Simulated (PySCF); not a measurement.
Isomers of C4H8. Isolated molecules, 0 K electronic values unless said otherwise. One relaxed conformer stands for each flexible species; it need not be the lowest. Strings in code marks are SMILES.

Calculation: PBE-D3(BJ)/def2-TZVP // CAM-B3LYP-D3(BJ)/def2-TZVP run with PySCF 2.14.0. Delta-SCF ions had no search for a lower state. Excitations are Tamm–Dancoff values on a coarser integration grid. The basis has no diffuse functions, so Rydberg states are missing or too high.

| species | HOMO–LUMO gap (eV) | S1 excitation (TDA) (eV) | vertical ionisation energy (Delta-SCF) (eV) | LUMO (eV) | dipole moment (D) | S1 oscillator strength |
|---|---|---|---|---|---|---|
| `C1CC1C` | ___ | 7.46 | ___ | – | ___ | ___ |
| `C=CCC` (C–C–C–C torsion 120°) | 5.64 | 7.01 | ___ | ___ | – | 0.074 |
| `C=C(C)C` | 5.51 | 6.50 | 9.22 | ___ | 0.58 | 0.003 |
| `C(/C)=C\C` | 5.53 | 6.79 | 9.04 | -0.27 | 0.00 | 0.001 |
| `C/C=C\C` | 5.58 | 6.48 | 9.06 | -0.22 | 0.24 | 0.001 |
| `C1CCC1` | 7.79 | 7.88 | – | – | 0.00 | ___ |

**Question.** Fill in the missing entries.

**Answer.** 
- `C1CC1C`, HOMO–LUMO gap (eV): 7.39
- `C1CC1C`, vertical ionisation energy (Delta-SCF) (eV): 9.93
- `C1CC1C`, dipole moment (D): 0.14
- `C1CC1C`, S1 oscillator strength: 0.019
- `C=CCC` (C–C–C–C torsion 120°), vertical ionisation energy (Delta-SCF) (eV): 9.60
- `C=CCC` (C–C–C–C torsion 120°), LUMO (eV): -0.63
- `C=C(C)C`, LUMO (eV): -0.44
- `C1CCC1`, S1 oscillator strength: 0.035
